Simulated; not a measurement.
Reaction: C4H6 (buta-1,2-diene, SMILES C=C=CC) → C3H3 (SMILES [CH]=C=C, doublet) + CH3 (SMILES [CH3], doublet) (the C-C bond breaks)
Each species at its own B3LYP-D3(BJ)/def2-TZVP minimum.

Property: bond dissociation energy (enthalpy at 298 K, B3LYP-D3(BJ) rigid-rotor harmonic-oscillator terms), in kJ/mol. Open shells are spin-unrestricted; no spin-orbit coupling. CBS(X,Y): correlation extrapolated as X^-3, Hartree-Fock from the larger set. A bracket is a step between two methods taken in the basis named. The functionals are non-relativistic, so their misses hold any scalar relativity. Double hybrids freeze cores in their MP2 part. 'core' is core correlation in cc-pwCVTZ, 'X2C' scalar relativity in cc-pVTZ-DK, both at CCSD(T). The UHF reference of C3H3 ([CH]=C=C, doublet) is spin-contaminated (<S^2> up to 0.21 over the pure value in the sets run).

CCSD(T)/CBS(cc-pVTZ,cc-pVQZ) + [CCSDT(Q) - CCSD(T)]/cc-pVDZ + core + X2C gives 335.9 kJ/mol.

Q: What does PBE/def2-TZVPD give here, and how do the other levels compare?

A: PBE gives 335.7 kJ/mol, 0.2 kJ/mol below it. Differences of the others: r2SCAN/def2-TZVPD -31.0; B3LYP/def2-TZVPD -23.5; wB97M-V/def2-TZVPD 5.6; B2PLYP/def2-TZVPD -14.1; CCSD(T)/CBS(cc-pVTZ,cc-pVQZ) + core + X2C 1.9 kJ/mol. Nearer than PBE: none.
